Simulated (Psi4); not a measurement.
# One shape, several levels: C3HO (SMILES [CH]=C=C=O)

We compute a comparison of 4 runs (U-revPBE/def2-SVPD, UM06-L/def2-SVPD, UPBE/def2-SVPD, USVWN5/def2-SVPD) of C3HO. 

Program for the calculation: Psi4 1.11.

## 1. Starting point

C3HO has 5 atoms, charge 0, and is taken as a doublet. SMILES: `[CH]=C=C=O`. One bond was lengthened or shortened from a relaxed shape.

Bond lengths: C1–C2 1.440 Å, C2–C3 1.300 Å, C3–O4 1.172 Å, C1–H5 1.057 Å. Angles: C1–C2–C3 162.3°, C2–C3–O4 169.4°, C2–C1–H5 146.6°.

## 2. A single-point energy at U-revPBE/def2-SVPD (run 1)

calc.dat reads:

```
memory 1600 mb

molecule {
  0 2
  C     -0.247763     1.438956    -0.307592
  C     -0.061950     0.034640    -0.050480
  C      0.402120    -1.089620     0.408370
  O      0.664770    -2.192990     0.702840
  H     -0.805643     2.175306    -0.820192
  symmetry c1
}

set {
  basis                def2-SVPD
  reference            uks
  puream               true
  e_convergence        1e-09
  d_convergence        1e-08
  scf_type             pk
  dft_radial_points    99
  dft_spherical_points 590
  maxiter              200
}

e, wfn = energy('revpbe', return_wfn=True)
oeprop(wfn, 'WIBERG_LOWDIN_INDICES', 'DIPOLE', 'QUADRUPOLE')
print_variables()
```

The run is started by

```bash
$ psi4 -i calc.dat -o calc.out -n 1
```

calc.out:

```text
[...]
  Running in c1 symmetry.
[...]
  Nuclear repulsion =   79.533104540703604
[...]
  Multiplicity = 2
[...]
  Nalpha       = 14
  Nbeta        = 13
[...]
    Number of basis functions: 91
[...]
   @UKS iter   1:  -189.62362380233563   -3.70558e-01   6.52738e-03 DIIS/ADIIS
[...]
   @UKS iter  16:  -189.81044032674706   -1.87583e-12   3.53494e-09 DIIS
[...]
   @S^2 Observed:                7.637588770E-01
[...]
  @UKS Final Energy:  -189.81044032674706
   => Energetics <=
    Nuclear Repulsion Energy =             79.5331045407036044
    One-Electron Energy =                -413.4229880171254194
    Two-Electron Energy =                 168.9792495037693243
    DFT Exchange-Correlation Energy =     -24.8998063540945687
    Empirical Dispersion Energy =           0.0000000000000000
    VV10 Nonlocal Energy =                  0.0000000000000000
    Total Energy =                       -189.8104403267470559
[...]
 Multipole Moments:
 ------------------------------------------------------------------------------------
     Multipole            Electronic (a.u.)      Nuclear  (a.u.)        Total (a.u.)
 ------------------------------------------------------------------------------------
 L = 1.  Multiply by 2.5417464519 to convert [e a0] to [Debye]
 Dipole X            :          0.6596754           -0.9463812           -0.2867057
 Dipole Y            :         -1.9026883            2.5314435            0.6287553
 Dipole Z            :          0.6798551           -0.9614189           -0.2815638
 Magnitude           :                                                    0.7461981
 L = 2.  Multiply by 1.3450342976 to convert [e a0^2] to [Debye ang]
 Quadrupole XX       :        -33.0313437           16.4424684          -16.5888753
 Quadrupole XY       :         54.9647735          -56.3127745           -1.3480011
[...]
```

Run time: 41 s. Hardware: 1 thread of AMD EPYC 7R43 (Zen 3), shared host; peak memory 0.67 GiB.

## 3. Energy and gradient at UM06-L/def2-SVPD (run 2)

calc.in reads:

```
memory 1.6 GB

molecule {
  0 2
  C     -0.247763     1.438956    -0.307592
  C     -0.061950     0.034640    -0.050480
  C      0.402120    -1.089620     0.408370
  O      0.664770    -2.192990     0.702840
  H     -0.805643     2.175306    -0.820192
  symmetry c1
}

set {
  basis                def2-SVPD
  reference            uks
  puream               true
  e_convergence        1e-09
  d_convergence        1e-08
  scf_type             pk
  dft_radial_points    99
  dft_spherical_points 590
  maxiter              200
}

E = gradient('m06-l')
```

The run is started by

```bash
$ psi4 calc.in calc.out -n 1
```

calc.out:

```text
[...]
  Running in c1 symmetry.
[...]
  Nuclear repulsion =   79.533104540703604
[...]
  Multiplicity = 2
[...]
  Nalpha       = 14
  Nbeta        = 13
[...]
    Number of basis functions: 91
[...]
   @UKS iter   1:  -189.66059980324459   -4.69320e-01   6.15856e-03 DIIS/ADIIS
[...]
   @UKS iter  16:  -189.82041523701525   -5.57066e-12   5.77367e-09 DIIS
[...]
   @S^2 Observed:                7.664124142E-01
[...]
  @UKS Final Energy:  -189.82041523701525
   => Energetics <=
    Nuclear Repulsion Energy =             79.5331045407036044
    One-Electron Energy =                -413.4360521390400436
    Two-Electron Energy =                 169.0075825017938769
    DFT Exchange-Correlation Energy =     -24.9250501404726954
    Empirical Dispersion Energy =           0.0000000000000000
    VV10 Nonlocal Energy =                  0.0000000000000000
    Total Energy =                       -189.8204152370152542
[...]
  -Total Gradient:
     Atom            X                  Y                   Z
    ------   -----------------  -----------------  -----------------
       1       -0.047171120146     0.159045640437    -0.050447291288
       2        0.027555371156    -0.146033846612     0.033621203495
       3        0.004785780132    -0.006348638880     0.004157447411
       4       -0.003482661122     0.001940791424    -0.002906701623
       5        0.018299812439    -0.008602047457     0.015564192388
[...]
```

Wall time 89 s (1 thread of AMD EPYC 7R43 (Zen 3), shared host); peak memory 0.89 GiB.

## 4. Energy and forces at UPBE/def2-SVPD (run 3)

c3ho.py reads:

```python
import psi4

psi4.set_memory('1600 MB')
psi4.set_num_threads(1)
psi4.set_output_file('c3ho.out', False)

molecule = psi4.geometry("""
0 2
C     -0.247763     1.438956    -0.307592
C     -0.061950     0.034640    -0.050480
C      0.402120    -1.089620     0.408370
O      0.664770    -2.192990     0.702840
H     -0.805643     2.175306    -0.820192
units angstrom
symmetry c1
no_reorient
no_com
""")

options = {'basis': 'def2-SVPD', 'reference': 'uks', 'puream': True, 'e_convergence': 1e-09, 'd_convergence': 1e-08, 'scf_type': 'pk', 'dft_radial_points': 99, 'dft_spherical_points': 590, 'maxiter': 200}
psi4.set_options(options)

energy_value, wavefunction = psi4.gradient("PBE", molecule=molecule, return_wfn=True)
psi4.oeprop(wavefunction, "QUADRUPOLE", "MULLIKEN_CHARGES", "WIBERG_LOWDIN_INDICES")
print('gradient / Eh bohr^-1')
print(energy_value.np.round(6))
print(f'energy = {wavefunction.energy():.10f} Eh')
```

The run is started by

```bash
$ python c3ho.py
```

c3ho.out:

```text
[...]
  Running in c1 symmetry.
[...]
  Nuclear repulsion =   79.533104540703604
[...]
  Multiplicity = 2
[...]
  Nalpha       = 14
  Nbeta        = 13
[...]
    Number of basis functions: 91
[...]
   @UKS iter   1:  -189.43990749930575   -3.57381e-01   6.65808e-03 ADIIS/DIIS
[...]
   @UKS iter  15:  -189.63453326739548   -2.71143e-11   9.83502e-09 DIIS
[...]
   @S^2 Observed:                7.621149218E-01
[...]
  @UKS Final Energy:  -189.63453326739548
   => Energetics <=
    Nuclear Repulsion Energy =             79.5331045407036044
    One-Electron Energy =                -413.4140577555532445
    Two-Electron Energy =                 168.9635053527443631
    DFT Exchange-Correlation Energy =     -24.7170854052902236
    Empirical Dispersion Energy =           0.0000000000000000
    VV10 Nonlocal Energy =                  0.0000000000000000
    Total Energy =                       -189.6345332673954829
[...]
  -Total Gradient:
     Atom            X                  Y                   Z
    ------   -----------------  -----------------  -----------------
       1       -0.046943857933     0.150947244123    -0.049672999042
       2        0.028814024442    -0.145192862867     0.034543065622
       3        0.005672812110    -0.014732851869     0.005510713176
       4       -0.008478050883     0.022416864248    -0.008474704228
       5        0.020935092312    -0.013438083467     0.018093980729
[...]
```

Standard output:

```text
gradient / Eh bohr^-1
[[-0.046944  0.150947 -0.049673]
 [ 0.028814 -0.145193  0.034543]
 [ 0.005673 -0.014733  0.005511]
 [-0.008478  0.022417 -0.008475]
 [ 0.020935 -0.013438  0.018094]]
energy = -189.6345332674 Eh
```

Wall time 48 s (1 thread of AMD EPYC 7R43 (Zen 3), shared host); peak memory 0.67 GiB.

## 5. Energy and gradient at USVWN5/def2-SVPD (run 4)

input.inp reads:

```
memory 1.6 GB

molecule molecule1 {
  0 2
  C     -0.247763     1.438956    -0.307592
  C     -0.061950     0.034640    -0.050480
  C      0.402120    -1.089620     0.408370
  O      0.664770    -2.192990     0.702840
  H     -0.805643     2.175306    -0.820192
  units angstrom
  symmetry c1
  no_reorient
  no_com
}

set globals {
  basis                def2-SVPD
  reference            uks
  puream               true
  e_convergence        1e-09
  d_convergence        1e-08
  scf_type             pk
  dft_radial_points    99
  dft_spherical_points 590
  maxiter              200
}

gradient("scf", dft_functional={"name": "SVWN5", "x_functionals": {"LDA_X": {}}, "c_functionals": {"LDA_C_VWN": {}}})
print_variables()
```

The run is started by

```bash
$ psi4 -i input.inp -o input.out -n 1
```

input.out:

```text
[...]
  Running in c1 symmetry.
[...]
  Nuclear repulsion =   79.533104540703604
[...]
  Multiplicity = 2
[...]
  Nalpha       = 14
  Nbeta        = 13
[...]
    Number of basis functions: 91
[...]
   @UKS iter   1:  -188.05770613534568   -3.22895e-01   6.80083e-03 DIIS/ADIIS
[...]
   @UKS iter  15:  -188.26226981730844   -3.97904e-12   1.68312e-09 DIIS
[...]
   @S^2 Observed:                7.577202311E-01
[...]
  @UKS Final Energy:  -188.26226981730844
   => Energetics <=
    Nuclear Repulsion Energy =             79.5331045407036044
    One-Electron Energy =                -413.2834455254622981
    Two-Electron Energy =                 168.7892724127399902
    DFT Exchange-Correlation Energy =     -23.3012012452897537
    Empirical Dispersion Energy =           0.0000000000000000
    VV10 Nonlocal Energy =                  0.0000000000000000
    Total Energy =                       -188.2622698173084359
[...]
  -Total Gradient:
     Atom            X                  Y                   Z
    ------   -----------------  -----------------  -----------------
       1       -0.047562445711     0.163063303147    -0.051099119748
       2        0.024737740369    -0.147953887763     0.031458453300
       3        0.005980117885    -0.005222676569     0.005054578944
       4       -0.004891535212     0.006310796639    -0.004376651393
       5        0.021735946832    -0.016197481989     0.018962603884
[...]
```

Wall time 31 s (1 thread of AMD EPYC 7R43 (Zen 3), shared host); peak memory 0.51 GiB.

## 6. All runs side by side

| run | level | task | energy (Eh) | dipole moment (D) | HOMO energy (eV) | LUMO energy (eV) | wall time |
| --- | --- | --- | --- | --- | --- | --- | --- |
| 1 | U-revPBE/def2-SVPD | energy | -189.810440 | 1.90 | -4.93 | -4.29 | 41 s |
| 2 | UM06-L/def2-SVPD | gradient | -189.820415 | 2.08 | -5.15 | -4.25 | 89 s |
| 3 | UPBE/def2-SVPD | gradient | -189.634533 | 1.91 | -4.98 | -4.37 | 48 s |
| 4 | USVWN5/def2-SVPD | gradient | -188.262270 | 1.92 | -5.06 | -4.63 | 31 s |

## 7. Summary of results

| quantity | value |
| --- | --- |
| run 4: total energy | -188.26227 Eh |
| run 4: dipole moment | 1.92 D |
| run 4: HOMO energy (highest over α and β) | -5.06 eV |
| run 4: LUMO energy (lowest over α and β) | -4.63 eV |
| run 4: ⟨S²⟩ | 0.758 |
| run 4: largest force on an atom | 9.121 eV/Å |

What this shows: The dipole moment (its size) runs from 1.90 D (U-revPBE/def2-SVPD) to 2.08 D (UM06-L/def2-SVPD). Totals of different functionals can't be ranked against each other. All runs together took 3.5 min, the longest 89 s.
